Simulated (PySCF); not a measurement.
Protons, H atoms and electrons added to or taken from C=CC#N. Gas-phase values, no solvent. One relaxed conformer stands for each flexible species; it need not be the lowest. Strings in code marks are SMILES.

The vertical ionisation energy (Delta-SCF) from two functionals at the same geometries (r2SCAN-D4/def2-TZVP), both in PySCF: PBE-D3(BJ)/def2-TZVP and r2SCAN-D4/def2-TZVP. Delta-SCF ions had no search for a lower state. 

```json
[
 {"species": "neutral parent (`C=CC#N`)", "PBE-D3(BJ)/def2-TZVP (eV)": "10.69"},
 {"species": "proton added at C1 (`N#C[CH+]C` (not the most basic site))", "PBE-D3(BJ)/def2-TZVP (eV)": "18.87"},
 {"species": "proton added at N4 (`C=CC#[NH+]`)", "PBE-D3(BJ)/def2-TZVP (eV)": "16.87"}
]
```

**Question.** What does r2SCAN-D4/def2-TZVP give for each?

**Answer.** 
- neutral parent (`C=CC#N`): 10.66
- proton added at C1 (`N#C[CH+]C` (not the most basic site)): 18.87
- proton added at N4 (`C=CC#[NH+]`): 16.76
Over these rows, drawn at random from the members with no instability flagged (it was tested for open shells, ions and some series alone), PBE minus r2SCAN-D4: mean +0.05 eV, from 0.00 eV to +0.11 eV.
